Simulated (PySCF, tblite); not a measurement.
# C2H5NS: diradical character, part 3 of 4

tblite 0.8.0 and PySCF 2.14.0. Atoms count from 0.

## 12. Diradical character: HF/def2-SVP, other SCF options, geometry of multiplicity 3

Job settings and geometry (Å):

```
{"job": {"kind": "bs", "xc": "HF", "basis": "def2-SVP", "rks": true, "grid": 1, "scf": {"max_cycle": 94}}, "charge": 0, "high_spin_multiplicity": 3}
C      0.570610    -0.168070     0.426487
N      0.918575     0.240818    -0.060352
S     -0.267117    -0.076704     0.739619
C     -0.815782    -0.160180    -0.052513
H      1.281517    -0.020934    -0.358348
H      1.114548     0.712965     0.115854
H     -1.364771    -0.053377     0.108518
H     -0.646780     0.229995    -0.449454
H     -0.776394    -0.698116    -0.270387
```

Method: HF/def2-SVP high-spin, broken-symmetry and restricted single points, gas phase.

Output:

```text
high-spin state, multiplicity 3
final grid: 34160 points
cycle   1  E = -521.6911712684  dE =  1.934e+01  |g| = 9.133e-01  |ddm| = 9.384e+00
cycle   2  E = -521.9012979419  dE = -2.101e-01  |g| = 5.322e-01  |ddm| = 2.147e+01
cycle   3  E = -521.9950846827  dE = -9.379e-02  |g| = 6.376e-02  |ddm| = 6.412e+00
cycle   4  E = -521.9996345524  dE = -4.550e-03  |g| = 2.639e-02  |ddm| = 3.177e+00
cycle   5  E = -522.0010348793  dE = -1.400e-03  |g| = 1.516e-02  |ddm| = 1.532e+00
cycle   6  E = -522.0020038158  dE = -9.689e-04  |g| = 8.746e-03  |ddm| = 1.575e+00
cycle   7  E = -522.0024316940  dE = -4.279e-04  |g| = 4.809e-03  |ddm| = 1.294e+00
cycle   8  E = -522.0025914058  dE = -1.597e-04  |g| = 2.649e-03  |ddm| = 1.069e+00
cycle   9  E = -522.0026421336  dE = -5.073e-05  |g| = 1.451e-03  |ddm| = 7.545e-01
cycle  10  E = -522.0026572800  dE = -1.515e-05  |g| = 6.779e-04  |ddm| = 4.961e-01
cycle  11  E = -522.0026598531  dE = -2.573e-06  |g| = 2.814e-04  |ddm| = 2.034e-01
cycle  12  E = -522.0026602168  dE = -3.637e-07  |g| = 1.089e-04  |ddm| = 9.919e-02
cycle  13  E = -522.0026602402  dE = -2.342e-08  |g| = 5.693e-05  |ddm| = 1.318e-02
cycle  14  E = -522.0026602509  dE = -1.068e-08  |g| = 2.619e-05  |ddm| = 9.378e-03
cycle  15  E = -522.0026602535  dE = -2.595e-09  |g| = 1.461e-05  |ddm| = 2.402e-03
converged SCF energy = -522.0026602535

broken-symmetry state, M_S = 0, start: spins of the second site flipped
final grid: 34160 points
cycle   1  E = -521.9941685674  dE = -5.813e-03  |g| = 2.997e-02  |ddm| = 1.421e+00
cycle   2  E = -521.9953531231  dE = -1.185e-03  |g| = 1.428e-02  |ddm| = 6.819e-01
cycle   3  E = -521.9959136824  dE = -5.606e-04  |g| = 7.576e-03  |ddm| = 6.742e-01
cycle   4  E = -521.9960542740  dE = -1.406e-04  |g| = 4.838e-03  |ddm| = 2.902e-01
cycle   5  E = -521.9962092613  dE = -1.550e-04  |g| = 2.602e-03  |ddm| = 4.668e-01
cycle   6  E = -521.9962568902  dE = -4.763e-05  |g| = 1.753e-03  |ddm| = 2.164e-01
cycle   7  E = -521.9962828121  dE = -2.592e-05  |g| = 1.356e-03  |ddm| = 1.692e-01
cycle   8  E = -521.9963049041  dE = -2.209e-05  |g| = 1.134e-03  |ddm| = 2.046e-01
cycle   9  E = -521.9963278017  dE = -2.290e-05  |g| = 9.397e-04  |ddm| = 2.872e-01
cycle  10  E = -521.9963516891  dE = -2.389e-05  |g| = 7.258e-04  |ddm| = 4.221e-01
cycle  11  E = -521.9963641940  dE = -1.250e-05  |g| = 5.009e-04  |ddm| = 3.595e-01
cycle  12  E = -521.9963710659  dE = -6.872e-06  |g| = 2.585e-04  |ddm| = 3.853e-01
cycle  13  E = -521.9963722671  dE = -1.201e-06  |g| = 1.506e-04  |ddm| = 1.810e-01
cycle  14  E = -521.9963724713  dE = -2.043e-07  |g| = 9.436e-05  |ddm| = 5.393e-02
cycle  15  E = -521.9963725594  dE = -8.802e-08  |g| = 4.806e-05  |ddm| = 5.422e-02
cycle  16  E = -521.9963725719  dE = -1.252e-08  |g| = 2.658e-05  |ddm| = 7.636e-03
cycle  17  E = -521.9963725762  dE = -4.361e-09  |g| = 1.398e-05  |ddm| = 9.705e-03
converged SCF energy = -521.9963725762

<S^2> high spin = 2.0119, broken symmetry = 1.0107
E(HS) - E(BS) = -1379.99 cm-1
J_noodleman = 1379.99 cm-1
J_unprojected = 689.99 cm-1
J_yamaguchi = 1378.28 cm-1

restricted closed-shell singlet
final grid: 34160 points
cycle   1  E = -521.9734039189  dE = -2.154e-02  |g| = 1.534e-01  |ddm| = 6.059e+00
cycle   2  E = -521.9770538596  dE = -3.650e-03  |g| = 7.485e-02  |ddm| = 4.043e+00
cycle   3  E = -521.9783222628  dE = -1.268e-03  |g| = 1.284e-02  |ddm| = 8.246e-01
cycle   4  E = -521.9786424460  dE = -3.202e-04  |g| = 8.700e-03  |ddm| = 1.260e+00
cycle   5  E = -521.9788908806  dE = -2.484e-04  |g| = 7.018e-03  |ddm| = 1.078e+00
cycle   6  E = -521.9792147568  dE = -3.239e-04  |g| = 5.709e-03  |ddm| = 1.484e+00
cycle   7  E = -521.9796164025  dE = -4.016e-04  |g| = 4.242e-03  |ddm| = 2.162e+00
cycle   8  E = -521.9798879126  dE = -2.715e-04  |g| = 2.880e-03  |ddm| = 2.319e+00
cycle   9  E = -521.9799451447  dE = -5.723e-05  |g| = 1.709e-03  |ddm| = 7.810e-01
cycle  10  E = -521.9799894004  dE = -4.426e-05  |g| = 9.203e-04  |ddm| = 1.399e+00
cycle  11  E = -521.9799908904  dE = -1.490e-06  |g| = 2.267e-04  |ddm| = 2.059e-01
cycle  12  E = -521.9799909667  dE = -7.635e-08  |g| = 9.404e-05  |ddm| = 5.106e-02
cycle  13  E = -521.9799909877  dE = -2.096e-08  |g| = 5.834e-05  |ddm| = 2.096e-02
cycle  14  E = -521.9799909940  dE = -6.381e-09  |g| = 2.933e-05  |ddm| = 1.347e-02
converged SCF energy = -521.9799909940
```

Run time: 2.2 s. Hardware: 1 thread of Intel Xeon Platinum 8488C, shared host; peak memory 0.44 GiB.

What is wrong: the input is at fault (coordinates in angstrom read as bohr), so its values are no properties of the molecule.

## 13. Diradical character: CASSCF and SC-NEVPT2/def2-SVP (2,2), geometry of multiplicity 1

Job settings and geometry (Å):

```
{"job": {"kind": "cas", "basis": "def2-SVP", "active": "magnetic"}, "charge": 0, "high_spin_multiplicity": 3}
C      1.219188    -0.035244     1.213106
N      1.618966     0.218249    -0.014975
S     -0.424618    -0.296738     1.490436
C     -1.343570    -0.151254    -0.088277
H      2.605993     0.378517    -0.186044
H      1.022307     0.270159    -0.845844
H     -2.408512    -0.262013     0.157168
H     -1.198678     0.836937    -0.552432
H     -1.063853    -0.946525    -0.796297
```

Level: CASSCF and SC-NEVPT2/def2-SVP spin states, gas phase.

Output:

```text
start orbitals: natural orbitals of the high-spin HF determinant (converged)
active space: 2 electrons in 2 orbitals, 19 closed; orbitals optimised for multiplicities 3 1
macro   0  E = -530.2879493539  dE =  0.000e+00  |g| = 2.274e-01
macro   1  E = -530.2928386052  dE = -4.889e-03  |g| = 7.527e-02
macro   2  E = -530.2934759814  dE = -6.374e-04  |g| = 2.835e-02
macro   3  E = -530.2935456159  dE = -6.963e-05  |g| = 7.546e-03
macro   4  E = -530.2935546730  dE = -9.057e-06  |g| = 2.796e-03
macro   5  E = -530.2935555671  dE = -8.941e-07  |g| = 8.814e-04
macro   6  E = -530.2935556495  dE = -8.235e-08  |g| = 2.185e-04
CASSCF converged, mean energy = -530.2935556495
2S+1 = 3  root 0  E(CAS) = -530.24936408  E(NEVPT2) = -530.78866123  occupations 1.000 1.000
2S+1 = 1  root 0  E(CAS) = -530.33774721  E(NEVPT2) = -530.89444597  occupations 1.970 0.030
2S+1 = 1  root 1  E(CAS) = -530.15242037  E(NEVPT2) = -530.72485899  occupations 1.001 0.999
2S+1 = 1  root 2  E(CAS) = -529.94131747  E(NEVPT2) = -530.51958148  occupations 1.970 0.030
D(spin-spin) = 0.5976 cm-1, E/D = 0.209
D(spin-orbit) = -0.0090 cm-1, D(total) = 0.5903 cm-1, E/D = 0.210
```

It took 1.8 s on 1 thread of Intel Xeon Platinum 8488C, shared host; peak memory 0.44 GiB.

From this job:

| quantity | value |
| --- | --- |
| low less high spin (NEVPT2) | -66.4 kcal/mol |
| diradical index y0 | 0.03 |
| zero-field D | 0.590 cm⁻¹ |

## 14. Diradical character: CASSCF and SC-NEVPT2/def2-SVP (2,2), geometry of multiplicity 1

The job, as its differences from that of step 13:

```diff
@@ -1,2 +1,2 @@
-{"job": {"kind": "cas", "basis": "def2-SVP", "active": "magnetic"}, "charge": 0, "high_spin_multiplicity": 3}
+{"job": {"kind": "cas", "basis": "def2-SVP", "active": "natural", "max": 6, "thr": 0.006, "orbitals": "low"}, "charge": 0, "high_spin_multiplicity": 3}
 C      1.219188    -0.035244     1.213106
```

Level: CASSCF and SC-NEVPT2/def2-SVP spin states, gas phase.

Output:

```text
start orbitals: natural orbitals of the high-spin HF determinant (converged)
active space: 2 electrons in 2 orbitals, 19 closed; orbitals optimised for multiplicities 1
macro   0  E = -530.3224108949  dE =  0.000e+00  |g| = 4.550e-01
macro   1  E = -530.3424703536  dE = -2.006e-02  |g| = 1.541e-01
macro   2  E = -530.3458303437  dE = -3.360e-03  |g| = 8.210e-02
macro   3  E = -530.3463968042  dE = -5.665e-04  |g| = 2.760e-02
macro   4  E = -530.3464707088  dE = -7.390e-05  |g| = 9.317e-03
macro   5  E = -530.3464810179  dE = -1.031e-05  |g| = 4.853e-03
macro   6  E = -530.3464843385  dE = -3.321e-06  |g| = 2.120e-03
macro   7  E = -530.3464846926  dE = -3.541e-07  |g| = 8.775e-04
macro   8  E = -530.3464847705  dE = -7.785e-08  |g| = 4.234e-04
macro   9  E = -530.3464847835  dE = -1.305e-08  |g| = 1.887e-04
CASSCF converged, mean energy = -530.3464847835
2S+1 = 3  root 0  E(CAS) = -530.06458667  E(NEVPT2) = -530.72175230  occupations 1.000 1.000
2S+1 = 1  root 0  E(CAS) = -530.34648478  E(NEVPT2) = -530.88810884  occupations 1.972 0.028
2S+1 = 1  root 1  E(CAS) = -529.86397925  E(NEVPT2) = -530.66109257  occupations 1.000 1.000
2S+1 = 1  root 2  E(CAS) = -529.49180260  E(NEVPT2) = -530.57609105  occupations 1.972 0.028
D(spin-spin) = -1.0964 cm-1, E/D = 0.076
D(spin-orbit) = 0.0032 cm-1, D(total) = -1.0980 cm-1, E/D = 0.077
```

It took 1 s on 1 thread of Intel Xeon Platinum 8488C, shared host; peak memory 0.44 GiB.

J and the spin gap of this run are not to be taken as properties: the orbitals were optimised for multiplicity 1 alone, so the other state lies too high.

## 15. Diradical character: HF/def2-SVP, geometry of multiplicity 1

The job, as its differences from that of step 14:

```diff
@@ -1,2 +1,2 @@
-{"job": {"kind": "cas", "basis": "def2-SVP", "active": "natural", "max": 6, "thr": 0.006, "orbitals": "low"}, "charge": 0, "high_spin_multiplicity": 3}
+{"job": {"kind": "bs", "xc": "HF", "basis": "def2-SVP", "rks": true, "grid": 1}, "charge": 0, "high_spin_multiplicity": 3}
 C      1.219188    -0.035244     1.213106
```

Level: HF/def2-SVP high-spin, broken-symmetry and restricted single points, gas phase.

Output:

```text
high-spin state, multiplicity 3
final grid: 72016 points
cycle   1  E = -530.1621004547  dE =  6.840e-01  |g| = 3.022e-01  |ddm| = 2.342e+00
cycle   2  E = -530.2415206484  dE = -7.942e-02  |g| = 1.283e-01  |ddm| = 4.688e-01
cycle   3  E = -530.2549096411  dE = -1.339e-02  |g| = 5.394e-02  |ddm| = 1.873e-01
cycle   4  E = -530.2589562398  dE = -4.047e-03  |g| = 1.968e-02  |ddm| = 1.129e-01
cycle   5  E = -530.2596517894  dE = -6.955e-04  |g| = 8.781e-03  |ddm| = 5.308e-02
cycle   6  E = -530.2597896671  dE = -1.379e-04  |g| = 3.958e-03  |ddm| = 2.210e-02
cycle   7  E = -530.2598189523  dE = -2.929e-05  |g| = 1.322e-03  |ddm| = 1.247e-02
cycle   8  E = -530.2598226345  dE = -3.682e-06  |g| = 4.836e-04  |ddm| = 4.524e-03
cycle   9  E = -530.2598231503  dE = -5.158e-07  |g| = 1.855e-04  |ddm| = 1.836e-03
cycle  10  E = -530.2598232244  dE = -7.412e-08  |g| = 7.832e-05  |ddm| = 7.008e-04
cycle  11  E = -530.2598232361  dE = -1.171e-08  |g| = 3.508e-05  |ddm| = 2.806e-04
cycle  12  E = -530.2598232386  dE = -2.432e-09  |g| = 1.401e-05  |ddm| = 1.333e-04
converged SCF energy = -530.2598232386

broken-symmetry state, M_S = 0, start: spins of the second site flipped
final grid: 34160 points
cycle   1  E = -530.2800248842  dE = -6.187e-02  |g| = 9.649e-02  |ddm| = 4.450e-01
cycle   2  E = -530.3032319404  dE = -2.321e-02  |g| = 6.426e-02  |ddm| = 2.405e-01
cycle   3  E = -530.3207617296  dE = -1.753e-02  |g| = 4.125e-02  |ddm| = 2.787e-01
cycle   4  E = -530.3276147376  dE = -6.853e-03  |g| = 2.682e-02  |ddm| = 1.818e-01
cycle   5  E = -530.3322888287  dE = -4.674e-03  |g| = 1.421e-02  |ddm| = 2.117e-01
cycle   6  E = -530.3340286362  dE = -1.740e-03  |g| = 8.223e-03  |ddm| = 1.516e-01
cycle   7  E = -530.3346819971  dE = -6.534e-04  |g| = 4.000e-03  |ddm| = 1.160e-01
cycle   8  E = -530.3348343612  dE = -1.524e-04  |g| = 1.313e-03  |ddm| = 7.139e-02
cycle   9  E = -530.3348455061  dE = -1.114e-05  |g| = 5.257e-04  |ddm| = 1.757e-02
cycle  10  E = -530.3348467711  dE = -1.265e-06  |g| = 2.425e-04  |ddm| = 6.216e-03
cycle  11  E = -530.3348468918  dE = -1.207e-07  |g| = 1.035e-04  |ddm| = 2.043e-03
cycle  12  E = -530.3348469359  dE = -4.405e-08  |g| = 4.890e-05  |ddm| = 9.183e-04
cycle  13  E = -530.3348469401  dE = -4.258e-09  |g| = 2.152e-05  |ddm| = 5.470e-04
converged SCF energy = -530.3348469401

<S^2> high spin = 2.0178, broken symmetry = 0.0000
E(HS) - E(BS) = 16465.80 cm-1
J_noodleman = -16465.80 cm-1
J_unprojected = -8232.90 cm-1
J_yamaguchi = -8160.35 cm-1

restricted closed-shell singlet
final grid: 34160 points
cycle   1  E = -530.3324250725  dE = -1.628e-02  |g| = 7.504e-02  |ddm| = 4.223e-01
cycle   2  E = -530.3342281260  dE = -1.803e-03  |g| = 4.382e-02  |ddm| = 1.142e-01
cycle   3  E = -530.3347288335  dE = -5.007e-04  |g| = 1.047e-02  |ddm| = 4.817e-02
cycle   4  E = -530.3348398509  dE = -1.110e-04  |g| = 2.958e-03  |ddm| = 3.606e-02
cycle   5  E = -530.3348463561  dE = -6.505e-06  |g| = 8.658e-04  |ddm| = 8.010e-03
cycle   6  E = -530.3348468987  dE = -5.427e-07  |g| = 2.376e-04  |ddm| = 2.512e-03
cycle   7  E = -530.3348469363  dE = -3.754e-08  |g| = 7.990e-05  |ddm| = 5.874e-04
cycle   8  E = -530.3348469416  dE = -5.301e-09  |g| = 2.323e-05  |ddm| = 2.941e-04
converged SCF energy = -530.3348469416
```

Wall time 1 s (1 thread of Intel Xeon Platinum 8488C, shared host); peak memory 0.44 GiB.

The broken-symmetry state collapsed to a closed shell, so its J has no meaning.

In short:

| quantity | value |
| --- | --- |
| closed shell less high spin | -47.1 kcal/mol |

## 16. Diradical character: LC-wPBE/def2-SVP, geometry of multiplicity 1

The job, as its differences from that of step 15:

```diff
@@ -1,2 +1,2 @@
-{"job": {"kind": "bs", "xc": "HF", "basis": "def2-SVP", "rks": true, "grid": 1}, "charge": 0, "high_spin_multiplicity": 3}
+{"job": {"kind": "bs", "xc": "LC-wPBE", "basis": "def2-SVP", "rks": true, "grid": 1}, "charge": 0, "high_spin_multiplicity": 3}
 C      1.219188    -0.035244     1.213106
```

Method: LC-wPBE/def2-SVP high-spin, broken-symmetry and restricted single points, gas phase.

Output:

```text
high-spin state, multiplicity 3
final grid: 34160 points
cycle   1  E = -531.5715387509  dE = -1.692e-02  |g| = 4.539e-02  |ddm| = 2.242e-01
cycle   2  E = -531.5727291690  dE = -1.190e-03  |g| = 2.676e-02  |ddm| = 6.906e-02
cycle   3  E = -531.5731275285  dE = -3.984e-04  |g| = 7.287e-03  |ddm| = 2.614e-02
cycle   4  E = -531.5732081224  dE = -8.059e-05  |g| = 3.404e-03  |ddm| = 1.631e-02
cycle   5  E = -531.5732202172  dE = -1.209e-05  |g| = 1.040e-03  |ddm| = 6.457e-03
cycle   6  E = -531.5732223827  dE = -2.166e-06  |g| = 3.966e-04  |ddm| = 3.174e-03
cycle   7  E = -531.5732227295  dE = -3.468e-07  |g| = 1.255e-04  |ddm| = 9.291e-04
cycle   8  E = -531.5732227619  dE = -3.244e-08  |g| = 4.933e-05  |ddm| = 4.458e-04
cycle   9  E = -531.5732227668  dE = -4.841e-09  |g| = 2.349e-05  |ddm| = 1.729e-04
converged SCF energy = -531.5732227668

broken-symmetry state, M_S = 0, start: spins of the second site flipped
final grid: 34160 points
cycle   1  E = -531.6174697140  dE = -6.875e-02  |g| = 9.713e-02  |ddm| = 4.913e-01
cycle   2  E = -531.6429060819  dE = -2.544e-02  |g| = 6.186e-02  |ddm| = 2.831e-01
cycle   3  E = -531.6546219614  dE = -1.172e-02  |g| = 5.222e-02  |ddm| = 1.887e-01
cycle   4  E = -531.6661811037  dE = -1.156e-02  |g| = 2.458e-02  |ddm| = 2.826e-01
cycle   5  E = -531.6701415147  dE = -3.960e-03  |g| = 1.345e-02  |ddm| = 1.839e-01
cycle   6  E = -531.6716816679  dE = -1.540e-03  |g| = 6.421e-03  |ddm| = 1.590e-01
cycle   7  E = -531.6718561642  dE = -1.745e-04  |g| = 2.546e-03  |ddm| = 5.189e-02
cycle   8  E = -531.6718773552  dE = -2.119e-05  |g| = 9.113e-04  |ddm| = 1.704e-02
cycle   9  E = -531.6718804779  dE = -3.123e-06  |g| = 4.199e-04  |ddm| = 7.252e-03
cycle  10  E = -531.6718808475  dE = -3.696e-07  |g| = 1.742e-04  |ddm| = 1.947e-03
cycle  11  E = -531.6718809250  dE = -7.747e-08  |g| = 5.430e-05  |ddm| = 1.099e-03
cycle  12  E = -531.6718809301  dE = -5.177e-09  |g| = 2.596e-05  |ddm| = 2.766e-04
converged SCF energy = -531.6718809301

<S^2> high spin = 2.0068, broken symmetry = 0.0000
E(HS) - E(BS) = 21652.96 cm-1
J_noodleman = -21652.96 cm-1
J_unprojected = -10826.48 cm-1
J_yamaguchi = -10789.86 cm-1

restricted closed-shell singlet
final grid: 34160 points
cycle   1  E = -531.6671296757  dE = -1.179e-02  |g| = 1.365e-01  |ddm| = 4.863e-01
cycle   2  E = -531.6679475245  dE = -8.178e-04  |g| = 1.350e-01  |ddm| = 2.032e-01
cycle   3  E = -531.6718156556  dE = -3.868e-03  |g| = 8.347e-03  |ddm| = 1.045e-01
cycle   4  E = -531.6718658299  dE = -5.017e-05  |g| = 4.340e-03  |ddm| = 2.279e-02
cycle   5  E = -531.6718794936  dE = -1.366e-05  |g| = 1.562e-03  |ddm| = 1.239e-02
cycle   6  E = -531.6718808118  dE = -1.318e-06  |g| = 3.595e-04  |ddm| = 4.395e-03
cycle   7  E = -531.6718809142  dE = -1.024e-07  |g| = 1.698e-04  |ddm| = 1.278e-03
cycle   8  E = -531.6718809292  dE = -1.495e-08  |g| = 5.819e-05  |ddm| = 4.133e-04
cycle   9  E = -531.6718809317  dE = -2.517e-09  |g| = 1.580e-05  |ddm| = 2.140e-04
converged SCF energy = -531.6718809317
```

Run time: 12 s. Hardware: 1 thread of Intel Xeon Platinum 8488C, shared host; peak memory 0.44 GiB.

The broken-symmetry state collapsed to a closed shell, so its J has no meaning.

Key values:

| quantity | value |
| --- | --- |
| closed shell less high spin | -61.9 kcal/mol |

(Continued in part 4 of 4.)
